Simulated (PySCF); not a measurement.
These compounds are isomers of formula C6H8.

A. `C(=CC)=C=CC`
B. Hexatriene (C=C/C=C/C=C)
C. `C(=C/C)/C1=CC1`

Spectrum 1. $^{1}$H NMR (500 MHz, computed): δ 6.88 (t, 1H), 6.59 (d, 1H), 6.39 (m, 1H), 2.40 (d, 3H), 1.40 (m, 2H). $^{13}$C{$^{1}$H} NMR (computed): δ 144.9 (CH), 122.7 (CH), 120.9 (C), 108.7 (CH), 16.9 (CH3), 10.7 (CH2).

Spectrum 2. $^{1}$H NMR (500 MHz, computed): δ 5.72 (q, 2H), 2.07 (d, 6H). $^{13}$C{$^{1}$H} NMR (computed): δ 175.7 (C), 111.6 (CH), 23.5 (CH3).

Spectrum 3. $^{1}$H NMR (500 MHz, computed): δ 6.65 (m, 2H), 6.44 (m, 2H), 5.57 (m, 2H), 5.47 (m, 2H). $^{13}$C{$^{1}$H} NMR (computed): δ 145.7 (CH), 142.6 (CH), 125.6 (CH2).

- GIAO PBE0/pcSseg-1 shieldings
- geometry: GFN2-xTB
- run in PySCF
- non-relativistic Hamiltonian, one computed conformer, fast rotation and ring inversion assumed for equivalent nuclei, isolated molecule

Scale: TMS for $^{1}$H (σref 31.72), $^{13}$C (σref 186.93) (reference shieldings calculated alike). Where no couplings were computed, multiplicities follow the n + 1 count of equivalent neighbours, and m marks all less simple cases (inequivalent or close neighbours, rings, F or P nearby). Shifts are as computed. Against solution values, carbons near 30 ppm lie about +3 ppm off and those near 130 ppm about +5 ppm. Of 1211 compounds with measured shifts, 218 miss one by over three times the rms of a fit or turn the order of signals round; such compounds aren't used in these exercises.

Q: Match each spectrum to its structure.

A: 1–C, 2–A, 3–B.

- Spectrum 1 (C): 6 $^{13}$C signals; δC 144.9 is an alkene CH; δC 122.7 is an alkene CH.
- Spectrum 2 (A): 3 $^{13}$C signals; δC 23.5 is an allylic methyl carbon; δH 5.72 is the hydrogen on a terminal carbon of a cumulated C=C=C unit.
- Spectrum 3 (B): 3 $^{13}$C signals; δC 145.7 is an alkene CH; δC 142.6 is an alkene CH.

Time and hardware: 3 timed runs behind this (PBE0/pcSseg-1 NMR shielding; inputs of 14 atoms) took 10 to 24 s of wall time each, on one thread of Arm Neoverse V1 or Arm Neoverse V2 (where recorded). Some hosts were shared with other jobs, which can slow a run.
